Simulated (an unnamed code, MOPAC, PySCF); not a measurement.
Noncovalent pair: C2H4 (SMILES C=C) (first 6 atoms) with C2H2 (SMILES C#C); geometry from B3LYP-D3(BJ)/def2-TZVP.
(charge 0, multiplicity 1):
```csv
atom,x (Å),y (Å),z (Å)
C,-0.3878,-0.5642,-0.4190
C,0.3435,0.5412,-0.4330
H,0.0664,-1.5477,-0.4226
H,-1.4705,-0.5308,-0.4056
H,-0.1107,1.5247,-0.4318
H,1.4262,0.5077,-0.4487
C,0.0256,0.0126,3.3421
C,0.0409,0.0209,4.5395
H,0.0131,0.0039,2.2768
H,0.0535,0.0296,5.6019
```

```
level                                                     interaction energy (kcal/mol)  minus MP2/CBS(aug-cc-pVDZ, aug-cc-pVTZ) + ΔCCSD(T)/aug-cc-pVDZ  cost
--------------------------------------------------------  -----------------------------  --------------------------------------------------------------  ----
PM6                                                                               -0.57                                                            0.89     -
HF/STO-3G (no counterpoise)                                                       -0.39                                                            1.07     -
HF/3-21G (no counterpoise)                                                        -2.00                                                           -0.54     -
HF/aug-cc-pVTZ                                                                    -0.29                                                            1.16     -
PBE-D3(BJ)/def2-TZVPPD                                                            -1.83                                                           -0.37    ×1
PBE-D4/def2-TZVPPD                                                                -1.76                                                           -0.31    ×1
BLYP-D4/def2-TZVPPD                                                               -1.35                                                            0.10  ×0.9
BP86/6-31G* (no counterpoise)                                                     -1.25                                                            0.20     -
revPBE/def2-TZVPPD                                                                -0.30                                                            1.16  ×0.9
revPBE-D3(BJ)/def2-TZVPPD                                                         -1.69                                                           -0.24  ×0.9
r2SCAN-D3(BJ)/def2-TZVPPD                                                         -1.50                                                           -0.04    ×1
r2SCAN-D4/def2-TZVPPD                                                             -1.45                                                            0.01    ×1
B3LYP/6-31G* (no counterpoise)                                                    -1.59                                                           -0.14     -
B3LYP/def2-TZVPPD                                                                 -0.57                                                            0.89    ×1
PBE0/def2-TZVPPD                                                                  -1.12                                                            0.33    ×1
MP2/6-31G*                                                                        -1.08                                                            0.38     -
MP2/aug-cc-pVTZ                                                                   -1.55                                                           -0.09    ×1
SCS-MP2/aug-cc-pVDZ                                                               -0.98                                                            0.48     -
SCS-MP2/aug-cc-pVTZ                                                               -1.18                                                            0.27     -
MP2/CBS(aug-cc-pVDZ, aug-cc-pVTZ) + ΔCCSD(T)/aug-cc-pVDZ                          -1.46                                                            0.00    ×9
```

 The comparison column counts from a level with limits of its own.

The rows run from -2.00 (HF/3-21G (no counterpoise)) to -0.29 kcal/mol (HF/aug-cc-pVTZ). The dispersion term adds -1.40 in revPBE-D3(BJ). The 3 functionals in def2-TZVPPD without D3 or D4 span 0.83, from PBE0 to revPBE.

Counterpoise-corrected where a basis set is named; no monomer relaxation. Rows marked so take none.

Cores are frozen in the correlated methods. CBS: X⁻³ extrapolation of the correlation energy, Hartree–Fock from the larger set. Rows in 3-21G, 6-31G*, STO-3G carry no dispersion term and start afresh at each structure (6-31G* with six Cartesian d functions). MP2/6-31G* freezes PySCF's default core. The state that PM6 reach isn't checked.

Run with the unnamed code with Gaussian orbitals; MOPAC for PM6 (differences of heats of formation); PySCF for 3-21G rows, 6-31G* rows, STO-3G rows, the dispersion terms. Values without a source in brackets are computed.

Costs are rough ratios of core time to PBE/def2-TZVPPD (about 7 s over the structures, on one shared machine); a dash marks a level with no comparable run of its own.
